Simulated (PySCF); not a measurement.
PySCF job for ethylamine (C₂H₇N), SMILES NCC, r2SCAN/def2-TZVPD. Geometry optimised at B3LYP-D3(BJ)/def2-TZVP. One conformer was computed; it need not be the lowest.

```python
import numpy as np
from pyscf import gto, scf, dft, lo
from pyscf.data import radii
from pyscf.prop.polarizability import rks as pol

mol = gto.M(
    atom='''
    C     1.18193811    0.45460342    0.01679613
    C     0.05012703   -0.55411307   -0.10322903
    N    -1.24714802    0.11863381   -0.00157959
    H     2.15282438   -0.03239608   -0.09164732
    H     1.08871533    1.22632909   -0.74856917
    H     1.16412528    0.94543881    0.99379753
    H     0.19110040   -1.34706117    0.64661332
    H     0.09540269   -1.03740658   -1.08263368
    H    -2.00742321   -0.54437789   -0.09595249
    H    -1.34709956    0.55609510    0.90804630
    ''',
    basis='def2-TZVPD',
    charge=0,
    spin=0,
    max_memory=1600,
    verbose=4,
)
mf = dft.RKS(mol, xc='r2scan').density_fit(auxbasis='def2-universal-jkfit')
mf.grids.level = 4
mf.conv_tol = 1e-10
mf.max_cycle = 100
mf.kernel()
mf.analyze()

# [left out here: the lines that compute and print the populations, bond orders and multipoles]
```

It prints:

```
PySCF version 2.14.0

[INPUT] verbose = 4
[INPUT] num. atoms = 10
[INPUT] num. electrons = 26
[INPUT] charge = 0
[INPUT] spin (= nelec alpha-beta = 2S) = 0
[INPUT] symmetry False subgroup None
[INPUT] Mole.unit = angstrom
[INPUT] Symbol           X                Y                Z      unit          X                Y                Z       unit  Magmom
[INPUT]  1 C      1.181938110000   0.454603420000   0.016796130000 AA    2.233539324086   0.859075959091   0.031740085653 Bohr   0.0
[INPUT]  2 C      0.050127030000  -0.554113070000  -0.103229030000 AA    0.094726358138  -1.047121944342  -0.195074594805 Bohr   0.0
[INPUT]  3 N     -1.247148020000   0.118633810000  -0.001579590000 AA   -2.356768194594   0.224185410014  -0.002984992489 Bohr   0.0
[INPUT]  4 H      2.152824380000  -0.032396080000  -0.091647320000 AA    4.068248472487  -0.061219718709  -0.173188334850 Bohr   0.0
[INPUT]  5 H      1.088715330000   1.226329090000  -0.748569170000 AA    2.057373801315   2.317426118687  -1.414590716593 Bohr   0.0
[INPUT]  6 H      1.164125280000   0.945438810000   0.993797530000 AA    2.199877953883   1.786620418435   1.878005154969 Bohr   0.0
[INPUT]  7 H      0.191100400000  -1.347061170000   0.646613320000 AA    0.361127418295  -2.545576684336   1.221922083296 Bohr   0.0
[INPUT]  8 H      0.095402690000  -1.037406580000  -1.082633680000 AA    0.180284955647  -1.960414316022  -2.045881148430 Bohr   0.0
[INPUT]  9 H     -2.007423210000  -0.544377890000  -0.095952490000 AA   -3.793480082995  -1.028725120369  -0.181323927070 Bohr   0.0
[INPUT] 10 H     -1.347099560000   0.556095100000   0.908046300000 AA   -2.545649230922   1.050867438213   1.715958815425 Bohr   0.0

nuclear repulsion = 82.9798221392941
number of shells = 74
number of NR pGTOs = 233
number of NR cGTOs = 174
basis = def2-TZVPD
ecp = {}


[settings echo left out]
init E= -135.086052506476
  HOMO = -0.301239721786033  LUMO = -0.00743335902615572  gap/eV = 7.99488
cycle= 1 E= -135.081324196716  delta_E= 0.00473  |g|= 0.476  |ddm|= 2.32
  HOMO = -0.111157008918809  LUMO = 0.0412763026183576  gap/eV = 4.14792
cycle= 2 E= -135.010712389251  delta_E= 0.0706  |g|= 0.732  |ddm|= 2.41
  HOMO = -0.211061053122421  LUMO = 0.0200219442632049  gap/eV = 6.28809
cycle= 3 E= -135.138007231107  delta_E= -0.127  |g|= 0.0616  |ddm|=  1.5
  HOMO = -0.204558256672613  LUMO = 0.0199145078706321  gap/eV = 6.10822
cycle= 4 E= -135.138659613066  delta_E= -0.000652  |g|= 0.0311  |ddm|= 0.108
  HOMO = -0.207720643513142  LUMO = 0.0195483111102568  gap/eV = 6.18430
cycle= 5 E= -135.138867873621  delta_E= -0.000208  |g|= 0.00567  |ddm|= 0.0502
  HOMO = -0.207831963303015  LUMO = 0.0193526662881168  gap/eV = 6.18201
cycle= 6 E= -135.138874996364  delta_E= -7.12e-06  |g|= 0.00147  |ddm|= 0.00911
  HOMO = -0.207885212499576  LUMO = 0.0193462516136462  gap/eV = 6.18328
cycle= 7 E= -135.13887543548  delta_E= -4.39e-07  |g|= 0.000522  |ddm|= 0.00325
  HOMO = -0.207943579959675  LUMO = 0.0193248257504871  gap/eV = 6.18429
cycle= 8 E= -135.138875495837  delta_E= -6.04e-08  |g|= 0.000136  |ddm|= 0.00172
  HOMO = -0.207948783713661  LUMO = 0.0193247716279508  gap/eV = 6.18443
cycle= 9 E= -135.13887550069  delta_E= -4.85e-09  |g|= 1.19e-05  |ddm|= 0.000257
  HOMO = -0.207948206362879  LUMO = 0.0193254746410098  gap/eV = 6.18443
cycle= 10 E= -135.138875500728  delta_E= -3.83e-11  |g|= 4e-06  |ddm|= 7.7e-05
  HOMO = -0.207948119489387  LUMO = 0.0193254564116563  gap/eV = 6.18443
Extra cycle  E= -135.138875500731  delta_E= -2.13e-12  |g|= 3.22e-06  |ddm|= 2.02e-05
converged SCF energy = -135.138875500731
**** SCF Summaries ****
Total Energy =                        -135.138875500730592
Nuclear Repulsion Energy =              82.979822139294129
One-electron Energy =                 -345.374031685918567
Two-electron Energy =                  127.255334045893846
Two-electron Coulomb Energy =          147.574928351232160
DFT Exchange-Correlation Energy =      -20.319594305338306
HOMO-LUMO gap [eV] =                     6.184429005989068
**** MO energy ****
MO #1   energy= -14.1386077712327  occ= 2
MO #2   energy= -10.053614621961   occ= 2
MO #3   energy= -10.0184398038905  occ= 2
MO #4   energy= -0.844743984461999 occ= 2
MO #5   energy= -0.696410442757781 occ= 2
MO #6   energy= -0.570009000380942 occ= 2
MO #7   energy= -0.455877931584365 occ= 2
MO #8   energy= -0.430777773024254 occ= 2
MO #9   energy= -0.392825647538295 occ= 2
MO #10  energy= -0.337477598875137 occ= 2
MO #11  energy= -0.332266731122861 occ= 2
MO #12  energy= -0.31416697982358  occ= 2
MO #13  energy= -0.207948119489387 occ= 2
MO #14  energy= 0.0193254564116563 occ= 0
MO #15  energy= 0.0486118266641322 occ= 0
MO #16  energy= 0.0584458937786833 occ= 0
MO #17  energy= 0.0822601219760997 occ= 0
MO #18  energy= 0.100922586909344  occ= 0
MO #19  energy= 0.118896998374493  occ= 0
MO #20  energy= 0.129652565626812  occ= 0
MO #21  energy= 0.133356160494788  occ= 0
MO #22  energy= 0.155556776413525  occ= 0
[...]
pop of  0 C 4pz           0.00031
pop of  0 C 3dxy          0.00120
pop of  0 C 3dyz          0.00100
pop of  0 C 3dz^2         0.00089
pop of  0 C 3dxz          0.00007
pop of  0 C 3dx2-y2       0.00030
pop of  0 C 4dxy          0.00028
pop of  0 C 4dyz          0.00053
pop of  0 C 4dz^2         0.00034
pop of  0 C 4dxz          0.00031
pop of  0 C 4dx2-y2       0.00056
pop of  0 C 5dxy          0.00034
pop of  0 C 5dyz          0.00006
pop of  0 C 5dz^2         0.00013
pop of  0 C 5dxz          0.00046
pop of  0 C 5dx2-y2       0.00015
pop of  0 C 4f-3          0.00071
pop of  0 C 4f-2          0.00003
pop of  0 C 4f-1          0.00105
pop of  0 C 4f+0          0.00020
pop of  0 C 4f+1          0.00005
pop of  0 C 4f+2          0.00012
pop of  0 C 4f+3          0.00010
pop of  1 C 1s            1.99991
pop of  1 C 2s            1.00683
pop of  1 C 3s            0.00225
pop of  1 C 4s            0.00048
pop of  1 C 5s            0.00046
pop of  1 C 6s            0.00041
pop of  1 C 2px           0.90546
pop of  1 C 2py           1.03164
pop of  1 C 2pz           1.11906
pop of  1 C 3px           0.00210
pop of  1 C 3py           0.00237
pop of  1 C 3pz           0.00243
pop of  1 C 4px           0.00035
pop of  1 C 4py           0.00036
pop of  1 C 4pz           0.00021
pop of  1 C 3dxy          0.00217
pop of  1 C 3dyz          0.00147
pop of  1 C 3dz^2         0.00104
pop of  1 C 3dxz          0.00209
pop of  1 C 3dx2-y2       0.00098
pop of  1 C 4dxy          0.00043
pop of  1 C 4dyz          0.00032
pop of  1 C 4dz^2         0.00037
pop of  1 C 4dxz          0.00076
pop of  1 C 4dx2-y2       0.00057
pop of  1 C 5dxy          0.00107
pop of  1 C 5dyz          0.00036
pop of  1 C 5dz^2         0.00031
pop of  1 C 5dxz          0.00096
pop of  1 C 5dx2-y2       0.00044
pop of  1 C 4f-3          0.00050
pop of  1 C 4f-2          0.00002
pop of  1 C 4f-1          0.00092
pop of  1 C 4f+0          0.00021
pop of  1 C 4f+1          0.00005
pop of  1 C 4f+2          0.00008
pop of  1 C 4f+3          0.00011
pop of  2 N 1s            1.99992
pop of  2 N 2s            1.36552
pop of  2 N 3s            0.00436
pop of  2 N 4s            0.00075
pop of  2 N 5s            0.00014
pop of  2 N 6s            0.00013
pop of  2 N 2px           1.15632
pop of  2 N 2py           1.46287
pop of  2 N 2pz           1.49306
pop of  2 N 3px           0.00184
pop of  2 N 3py           0.00816
pop of  2 N 3pz           0.00841
pop of  2 N 4px           0.00025
pop of  2 N 4py           0.00042
pop of  2 N 4pz           0.00054
pop of  2 N 3dxy          0.00204
pop of  2 N 3dyz          0.00215
pop of  2 N 3dz^2         0.00269
pop of  2 N 3dxz          0.00052
pop of  2 N 3dx2-y2       0.00063
pop of  2 N 4dxy          0.00035
pop of  2 N 4dyz          0.00019
pop of  2 N 4dz^2         0.00014
pop of  2 N 4dxz          0.00043
pop of  2 N 4dx2-y2       0.00022
pop of  2 N 5dxy          0.00055
pop of  2 N 5dyz          0.00023
pop of  2 N 5dz^2         0.00018
pop of  2 N 5dxz          0.00048
pop of  2 N 5dx2-y2       0.00017
pop of  2 N 4f-3          0.00040
pop of  2 N 4f-2          0.00008
pop of  2 N 4f-1          0.00064
pop of  2 N 4f+0          0.00013
pop of  2 N 4f+1          0.00006
pop of  2 N 4f+2          0.00012
pop of  2 N 4f+3          0.00009
pop of  3 H 1s            0.87745
pop of  3 H 2s            0.00331
pop of  3 H 3s            0.00208
pop of  3 H 2px           0.00075
pop of  3 H 2py           0.00016
pop of  3 H 2pz           0.00009
pop of  3 H 3px           0.00014
pop of  3 H 3py           0.00059
pop of  3 H 3pz           0.00052
pop of  4 H 1s            0.87256
pop of  4 H 2s            0.00379
pop of  4 H 3s            0.00226
pop of  4 H 2px           0.00042
pop of  4 H 2py           0.00052
pop of  4 H 2pz           0.00040
pop of  4 H 3px           0.00121
pop of  4 H 3py           0.00037
pop of  4 H 3pz           0.00036
pop of  5 H 1s            0.88560
pop of  5 H 2s            0.00318
pop of  5 H 3s            0.00204
pop of  5 H 2px           0.00010
pop of  5 H 2py           0.00032
pop of  5 H 2pz           0.00055
pop of  5 H 3px           0.00063
pop of  5 H 3py           0.00044
pop of  5 H 3pz           0.00030
pop of  6 H 1s            0.91056
pop of  6 H 2s            0.00309
pop of  6 H 3s            0.00222
pop of  6 H 2px           0.00090
pop of  6 H 2py           0.00060
pop of  6 H 2pz           0.00055
pop of  6 H 3px           0.00077
pop of  6 H 3py           0.00046
pop of  6 H 3pz           0.00041
pop of  7 H 1s            0.88336
pop of  7 H 2s            0.00372
pop of  7 H 3s            0.00222
pop of  7 H 2px           0.00037
pop of  7 H 2py           0.00028
pop of  7 H 2pz           0.00070
pop of  7 H 3px           0.00071
pop of  7 H 3py           0.00090
pop of  7 H 3pz           0.00022
pop of  8 H 1s            0.76834
pop of  8 H 2s            0.00429
pop of  8 H 3s            0.00334
pop of  8 H 2px           0.00092
pop of  8 H 2py           0.00261
pop of  8 H 2pz           0.00358
pop of  8 H 3px           0.00025
pop of  8 H 3py           0.00168
pop of  8 H 3pz           0.00149
pop of  9 H 1s            0.77316
pop of  9 H 2s            0.00396
pop of  9 H 3s            0.00329
pop of  9 H 2px           0.00026
pop of  9 H 2py           0.00372
pop of  9 H 2pz           0.00307
pop of  9 H 3px           0.00068
pop of  9 H 3py           0.00109
pop of  9 H 3pz           0.00168
 [note: PySCF takes these on meta-Lowdin orbitals]
 ** Mulliken atomic charges  **
charge of    0C =     -0.34572
charge of    1C =     -0.08957
charge of    2N =     -0.51517
charge of    3H =      0.11491
charge of    4H =      0.11812
charge of    5H =      0.10687
charge of    6H =      0.08045
charge of    7H =      0.10753
charge of    8H =      0.21350
charge of    9H =      0.20910
Dipole moment(X, Y, Z, Debye):  0.02526, -0.87116,  0.87369
Mulliken charges [-0.7182  0.0009 -0.5016  0.1969  0.1686  0.1934  0.1418  0.1803  0.1717
  0.1664] spin [0. 0. 0. 0. 0. 0. 0. 0. 0. 0.]
lowdin charges [-0.1215 -0.3629 -0.0348  0.0662  0.069   0.0659  0.095   0.1002  0.0605
  0.0623] spin [0. 0. 0. 0. 0. 0. 0. 0. 0. 0.]
meta_lowdin charges [-0.3457 -0.0896 -0.5152  0.1149  0.1181  0.1069  0.0804  0.1075  0.2135
  0.2091] spin [0. 0. 0. 0. 0. 0. 0. 0. 0. 0.]
IAO charges [-0.4329 -0.1374 -0.6109  0.1451  0.1502  0.1368  0.1077  0.1396  0.2534
  0.2484] spin [0. 0. 0. 0. 0. 0. 0. 0. 0. 0.]
bond order C1-C2: Mayer 0.790, Wiberg (Lowdin) 1.366
bond order C1-N3: Mayer 0.078, Wiberg (Lowdin) 0.280
bond order C2-N3: Mayer 0.674, Wiberg (Lowdin) 1.645
bond order C1-H4: Mayer 1.021, Wiberg (Lowdin) 0.877
bond order C2-H4: Mayer -0.018, Wiberg (Lowdin) 0.164
bond order C1-H5: Mayer 1.076, Wiberg (Lowdin) 0.872
bond order C2-H5: Mayer -0.031, Wiberg (Lowdin) 0.167
bond order H4-H5: Mayer 0.037, Wiberg (Lowdin) 0.113
bond order C1-H6: Mayer 0.979, Wiberg (Lowdin) 0.873
bond order C2-H6: Mayer 0.000, Wiberg (Lowdin) 0.166
bond order H4-H6: Mayer 0.050, Wiberg (Lowdin) 0.115
bond order H5-H6: Mayer 0.059, Wiberg (Lowdin) 0.112
bond order C1-H7: Mayer 0.035, Wiberg (Lowdin) 0.154
bond order C2-H7: Mayer 1.046, Wiberg (Lowdin) 0.806
bond order N3-H7: Mayer 0.078, Wiberg (Lowdin) 0.149
bond order C1-H8: Mayer 0.017, Wiberg (Lowdin) 0.152
bond order C2-H8: Mayer 0.998, Wiberg (Lowdin) 0.803
bond order N3-H8: Mayer -0.029, Wiberg (Lowdin) 0.154
bond order C2-H9: Mayer -0.002, Wiberg (Lowdin) 0.178
bond order N3-H9: Mayer 0.980, Wiberg (Lowdin) 1.033
bond order C2-H10: Mayer -0.011, Wiberg (Lowdin) 0.177
bond order N3-H10: Mayer 0.984, Wiberg (Lowdin) 1.022
bond order H9-H10: Mayer -0.001, Wiberg (Lowdin) 0.117
dipole / D [ 0.0253 -0.8712  0.8737] traceless quadrupole (Buckingham) / D A [[ 0.882   2.2436 -2.3386]
 [ 2.2436 -1.0807  2.0726]
 [-2.3386  2.0726  0.1988]]
ESP charges [-0.4592  0.4368 -0.9135  0.0925  0.1285  0.1283 -0.0754  0.0103  0.3203
  0.3315]
Isotropic polarizability 38.4884883192
Polarizability anisotropy 6.1969626888
```

Self-consistency was reached.

Cost: about 3 core-minutes (a rough figure).
